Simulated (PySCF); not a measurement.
# Changing the system itself: NH3

One physical setting of the base script is moved in each run, with the edits that it forces.

Computed with PySCF 2.14.0. Level: each script names its method and basis.

**1. Where the work starts**

NH3: 4 atoms, charge 0, spin multiplicity 1.

Bond lengths: N1–H2 1.013 Å, N1–H3 1.012 Å, N1–H4 1.013 Å. Angles: H2–N1–H3 107.1°, H2–N1–H4 107.1°, H3–N1–H4 107.1°.

**2. The base run**

input.py reads:

```python
from pyscf import gto, scf, cc

mol = gto.M(
    atom='N 0 0 -0.0667; H 0.9403 0 0.3089; H -0.4701 0.8143 0.3089; H -0.4702 -0.8143 0.3089',
    basis='aug-cc-pvdz',
    charge=0,
    spin=0,
    symmetry=True,
    verbose=4,
)
mf = scf.UHF(mol)
mf.kernel()
mycc = cc.CCSD(mf)
mycc.kernel()
mf.dip_moment()
print('orbital energies (hartree):', [e[max(0, n-3):n+3].round(4) for e, n in zip(mf.mo_energy, mol.nelec)])
```

Command:

```
$ OMP_NUM_THREADS=1 python input.py
```

Its log is not repeated here.

Base result: E(SCF) = -56.205395 Eh, 10 cycles, E(CCSD) − E(SCF) = -0.21695 Eh, μ = 1.60 D (of the SCF density).

**3. Quintet**

Edit 1 changes spin (2S): 0 → 4.

input.py, as its differences from that of step 2:

```diff
@@ -6,3 +6,3 @@
     charge=0,
-    spin=0,
+    spin=4,
     symmetry=True,
```

Command:

```
$ OMP_NUM_THREADS=1 python input.py
```

Log:

```text
PySCF version 2.14.0

[INPUT] verbose = 4
[INPUT] num. atoms = 4
[INPUT] num. electrons = 10
[INPUT] charge = 0
[INPUT] spin (= nelec alpha-beta = 2S) = 4
[INPUT] symmetry True subgroup None
[INPUT] Mole.unit = angstrom
[INPUT] Symbol           X                Y                Z      unit          X                Y                Z       unit  Magmom
[INPUT]  1 N      0.000000000000   0.000000000000  -0.066700000000 AA    0.000000000000   0.000000000000  -0.126044732508 Bohr   0.0
[INPUT]  2 H      0.940300000000   0.000000000000   0.308900000000 AA    1.776909474929   0.000000000000   0.583736399878 Bohr   0.0
[INPUT]  3 H     -0.470100000000   0.814300000000   0.308900000000 AA   -0.888360251158   1.538803983233   0.583736399878 Bohr   0.0
[INPUT]  4 H     -0.470200000000  -0.814300000000   0.308900000000 AA   -0.888549223770  -1.538803983233   0.583736399878 Bohr   0.0

nuclear repulsion = 11.9499884898033
point group symmetry = C1
symmetry origin: [0. 0. 0.]
symmetry axis x: [1. 0. 0.]
symmetry axis y: [0. 1. 0.]
symmetry axis z: [0. 0. 1.]
num. orbitals of irrep A = 50
number of shells = 23
number of NR pGTOs = 68
number of NR cGTOs = 50
basis = aug-cc-pvdz
ecp = {}

******** <class 'pyscf.scf.uhf.UHF'> ********
method = UHF
initial guess = minao
damping factor = 0
level_shift factor = 0
DIIS = <class 'pyscf.scf.diis.CDIIS'>
diis_start_cycle = 1
diis_space = 8
diis_damp = 0
SCF conv_tol = 1e-09
SCF conv_tol_grad = None
SCF max_cycles = 50
direct_scf = True
direct_scf_tol = 1e-13
number electrons alpha = 7  beta = 3
Set gradient conv threshold to 3.16228e-05
init E= -56.0462638856234

[... the frontier-level lines of each cycle are left out ...]

cycle= 1 E= -55.1491371807248  delta_E= 0.897  |g|= 0.599  |ddm|= 22.1

cycle= 2 E= -55.4425603747671  delta_E= -0.293  |g|= 0.273  |ddm|= 16.1

cycle= 3 E= -55.4783710949546  delta_E= -0.0358  |g|= 0.0487  |ddm|=  1.3

cycle= 4 E= -55.482796933996  delta_E= -0.00443  |g|= 0.0177  |ddm|= 1.71

cycle= 5 E= -55.4836414269061  delta_E= -0.000844  |g|= 0.00695  |ddm|= 0.797

cycle= 6 E= -55.4837732440343  delta_E= -0.000132  |g|= 0.0033  |ddm|= 0.177

cycle= 7 E= -55.4838321192756  delta_E= -5.89e-05  |g|= 0.00238  |ddm|= 0.0496

cycle= 8 E= -55.4838763313828  delta_E= -4.42e-05  |g|= 0.00261  |ddm|= 0.0426

cycle= 9 E= -55.4838176227657  delta_E= 5.87e-05  |g|= 0.00202  |ddm|= 0.0644

cycle= 10 E= -55.4838012417208  delta_E= 1.64e-05  |g|= 0.00146  |ddm|= 0.055

[... 12 lines of further cycles left out ...]
cycle= 17 E= -55.4838428281194  delta_E= -2.17e-06  |g|= 0.000276  |ddm|= 0.0109

cycle= 18 E= -55.4838470980557  delta_E= -4.27e-06  |g|= 0.000205  |ddm|= 0.0315

cycle= 19 E= -55.4838482446951  delta_E= -1.15e-06  |g|= 0.00021  |ddm|= 0.014

cycle= 20 E= -55.4838481732524  delta_E= 7.14e-08  |g|= 0.000202  |ddm|= 0.000852

cycle= 21 E= -55.4838482913585  delta_E= -1.18e-07  |g|= 0.000135  |ddm|= 0.00429

cycle= 22 E= -55.4838485558126  delta_E= -2.64e-07  |g|= 8.22e-05  |ddm|= 0.00587

cycle= 23 E= -55.4838487067577  delta_E= -1.51e-07  |g|= 2.88e-05  |ddm|= 0.00611

cycle= 24 E= -55.4838487200426  delta_E= -1.33e-08  |g|= 1.17e-05  |ddm|= 0.00172

cycle= 25 E= -55.4838487212307  delta_E= -1.19e-09  |g|= 6.09e-06  |ddm|= 0.00058

cycle= 26 E= -55.4838487215821  delta_E= -3.51e-10  |g|= 4.06e-06  |ddm|= 0.000297

Extra cycle  E= -55.4838487216538  delta_E= -7.17e-11  |g|= 3.21e-06  |ddm|= 4.45e-05
converged SCF energy = -55.4838487216538  <S^2> = 6.0087991  2S+1 = 5.0035184

******** <class 'pyscf.cc.uccsd.UCCSD'> ********
CC2 = 0
CCSD nocc = (np.int64(7), np.int64(3)), nmo = (50, 50)
max_cycle = 50
direct = 0
conv_tol = 1e-07
conv_tol_normt = 1e-06
diis_space = 6
diis_start_cycle = 0
diis_start_energy_diff = 1e+09
Init t2, MP2 energy = -0.136111501145832
Init E_corr(UCCSD) = -0.136111501173278
cycle = 1  E_corr(UCCSD) = -0.152580643952739  dE = -0.0164691428  norm(t1,t2) = 0.0560647
cycle = 2  E_corr(UCCSD) = -0.157053219243539  dE = -0.00447257529  norm(t1,t2) = 0.0302212
cycle = 3  E_corr(UCCSD) = -0.161006130711756  dE = -0.00395291147  norm(t1,t2) = 0.0209602
cycle = 4  E_corr(UCCSD) = -0.161152292508712  dE = -0.000146161797  norm(t1,t2) = 0.0114632
cycle = 5  E_corr(UCCSD) = -0.161634798729243  dE = -0.000482506221  norm(t1,t2) = 0.00601394
cycle = 6  E_corr(UCCSD) = -0.161829721818906  dE = -0.00019492309  norm(t1,t2) = 0.00280499
cycle = 7  E_corr(UCCSD) = -0.161801811839839  dE = 2.79099791e-05  norm(t1,t2) = 0.00136584
cycle = 8  E_corr(UCCSD) = -0.161827101833464  dE = -2.52899936e-05  norm(t1,t2) = 0.000741325
cycle = 9  E_corr(UCCSD) = -0.161843104007588  dE = -1.60021741e-05  norm(t1,t2) = 0.000459343
cycle = 10  E_corr(UCCSD) = -0.161836198229352  dE = 6.90577824e-06  norm(t1,t2) = 0.000209083
[... 22 lines of further cycles left out ...]
cycle = 33  E_corr(UCCSD) = -0.161834756381588  dE = -3.88141769e-10  norm(t1,t2) = 2.19847e-06
cycle = 34  E_corr(UCCSD) = -0.161834754761565  dE = 1.62002267e-09  norm(t1,t2) = 2.1903e-06
cycle = 35  E_corr(UCCSD) = -0.161834747397291  dE = 7.36427425e-09  norm(t1,t2) = 2.20097e-06
cycle = 36  E_corr(UCCSD) = -0.161834740554554  dE = 6.84273682e-09  norm(t1,t2) = 2.33507e-06
cycle = 37  E_corr(UCCSD) = -0.161834698249707  dE = 4.23048473e-08  norm(t1,t2) = 1.93948e-06
cycle = 38  E_corr(UCCSD) = -0.161834613862753  dE = 8.43869536e-08  norm(t1,t2) = 1.6667e-06
cycle = 39  E_corr(UCCSD) = -0.161834605901286  dE = 7.96146665e-09  norm(t1,t2) = 1.30179e-06
cycle = 40  E_corr(UCCSD) = -0.161834603194984  dE = 2.70630207e-09  norm(t1,t2) = 1.1808e-06
cycle = 41  E_corr(UCCSD) = -0.161834672980227  dE = -6.97852432e-08  norm(t1,t2) = 1.12143e-06
cycle = 42  E_corr(UCCSD) = -0.161834669683007  dE = 3.29722064e-09  norm(t1,t2) = 5.49137e-07
UCCSD converged
E(UCCSD) = -55.6456833913368  E_corr = -0.1618346696830068
Dipole moment(X, Y, Z, Debye): -0.48303,  0.83701, -2.10587
orbital energies (hartree): [array([-0.9054, -0.2602, -0.1584, -0.0052,  0.0564,  0.0815]), array([-15.8669,  -1.2823,  -0.8698,  -0.3496,  -0.1491,   0.0181])]
```

It took 15 s on 1 thread of Arm Neoverse N1, shared host.

Outcome: E(SCF) = -55.483849 Eh (+19.6343 eV from the base), E(CCSD) − E(SCF) = -0.16183 Eh, ⟨S²⟩ = 6.009, μ = 2.32 D (reversed against the base) (of the SCF density).

This is not the lowest spin state: the same input with spin=0 ends 19.63 eV lower.

**4. Lengths in bohr**

Edit 2 changes length unit: angstrom → bohr.

input.py, as its differences from that of step 2:

```diff
@@ -7,2 +7,3 @@
     spin=0,
+    unit='bohr',
     symmetry=True,
```

Command:

```
$ OMP_NUM_THREADS=1 python input.py
```

Log:

```text
[... 6 set-up lines left out, the same as in an earlier log ...]
[INPUT] spin (= nelec alpha-beta = 2S) = 0
[... 1 set-up line left out, the same as in an earlier log ...]
[INPUT] Mole.unit = bohr
[... 1 set-up line left out, the same as in an earlier log ...]
[INPUT]  1 N      0.000000000000   0.000000000000  -0.035296119968 AA    0.000000000000   0.000000000000  -0.066700000000 Bohr   0.0
[INPUT]  2 H      0.497585331428   0.000000000000   0.163462840453 AA    0.940300000000   0.000000000000   0.308900000000 Bohr   0.0
[INPUT]  3 H     -0.248766206853   0.430909002852   0.163462840453 AA   -0.470100000000   0.814300000000   0.308900000000 Bohr   0.0
[INPUT]  4 H     -0.248819124575  -0.430909002852   0.163462840453 AA   -0.470200000000  -0.814300000000   0.308900000000 Bohr   0.0
[... 1 set-up line left out, the same as in an earlier log ...]
nuclear repulsion = 22.582205437433
[... 26 set-up lines left out, the same as in an earlier log ...]
number electrons alpha = 5  beta = 5
[... 1 set-up line left out, the same as in an earlier log ...]
init E= -57.6008772289475
[... the frontier-level lines of each cycle are left out ...]
cycle= 1 E= -54.2156218658472  delta_E= 3.39  |g|= 0.257  |ddm|=  2.3
cycle= 2 E= -54.2415158299713  delta_E= -0.0259  |g|= 0.061  |ddm|= 0.381
cycle= 3 E= -54.2433083798237  delta_E= -0.00179  |g|= 0.0172  |ddm|= 0.0797
cycle= 4 E= -54.2435365768587  delta_E= -0.000228  |g|= 0.00415  |ddm|= 0.0253
cycle= 5 E= -54.2435480478097  delta_E= -1.15e-05  |g|= 0.000788  |ddm|= 0.00594
cycle= 6 E= -54.2435487841878  delta_E= -7.36e-07  |g|= 0.000168  |ddm|= 0.0025
cycle= 7 E= -54.2435488208142  delta_E= -3.66e-08  |g|= 5.74e-05  |ddm|= 0.000539
cycle= 8 E= -54.2435488265215  delta_E= -5.71e-09  |g|= 1.64e-05  |ddm|= 0.000153
cycle= 9 E= -54.2435488270317  delta_E= -5.1e-10  |g|= 2.12e-06  |ddm|= 5.82e-05
Extra cycle  E= -54.2435488270368  delta_E= -5.09e-12  |g|= 1.03e-06  |ddm|= 5.81e-06
converged SCF energy = -54.2435488270368  <S^2> = 9.7859498e-12  2S+1 = 1

******** <class 'pyscf.cc.uccsd.UCCSD'> ********
CC2 = 0
CCSD nocc = (np.int64(5), np.int64(5)), nmo = (50, 50)
max_cycle = 50
direct = 0
conv_tol = 1e-07
conv_tol_normt = 1e-06
diis_space = 6
diis_start_cycle = 0
diis_start_energy_diff = 1e+09
Init t2, MP2 energy = -0.166127443860935
Init E_corr(UCCSD) = -0.166127443861828
cycle = 1  E_corr(UCCSD) = -0.175668860294771  dE = -0.00954141643  norm(t1,t2) = 0.0280864
cycle = 2  E_corr(UCCSD) = -0.177624681862795  dE = -0.00195582157  norm(t1,t2) = 0.00633478
cycle = 3  E_corr(UCCSD) = -0.178047535652841  dE = -0.00042285379  norm(t1,t2) = 0.00250069
cycle = 4  E_corr(UCCSD) = -0.178133092491146  dE = -8.55568383e-05  norm(t1,t2) = 0.000575059
cycle = 5  E_corr(UCCSD) = -0.178116287826972  dE = 1.68046642e-05  norm(t1,t2) = 0.000170301
cycle = 6  E_corr(UCCSD) = -0.178115037730828  dE = 1.25009614e-06  norm(t1,t2) = 4.70716e-05
cycle = 7  E_corr(UCCSD) = -0.178115925892064  dE = -8.88161235e-07  norm(t1,t2) = 1.54575e-05
cycle = 8  E_corr(UCCSD) = -0.178115913727823  dE = 1.21642404e-08  norm(t1,t2) = 3.76088e-06
cycle = 9  E_corr(UCCSD) = -0.178115923760431  dE = -1.0032608e-08  norm(t1,t2) = 1.58002e-06
cycle = 10  E_corr(UCCSD) = -0.178115910507047  dE = 1.32533844e-08  norm(t1,t2) = 6.65491e-07
UCCSD converged
E(UCCSD) = -54.42166473754382  E_corr = -0.1781159105070471
Dipole moment(X, Y, Z, Debye): -0.00000,  0.00000,  1.67798
orbital energies (hartree): [array([-0.8884, -0.8884, -0.4748,  0.0374,  0.057 ,  0.057 ]), array([-0.8884, -0.8884, -0.4748,  0.0374,  0.057 ,  0.057 ])]
```

Run time: 5 s. Hardware: 1 thread of Arm Neoverse N1, shared host.

The length unit (bohr) was meant as a poor choice, so the numbers below may not describe NH3 as the base run means it. Result: E(SCF) = -54.243549 Eh, 9 cycles, E(CCSD) − E(SCF) = -0.17812 Eh, μ = 1.68 D (of the SCF density).

[end of part 1 of 2]
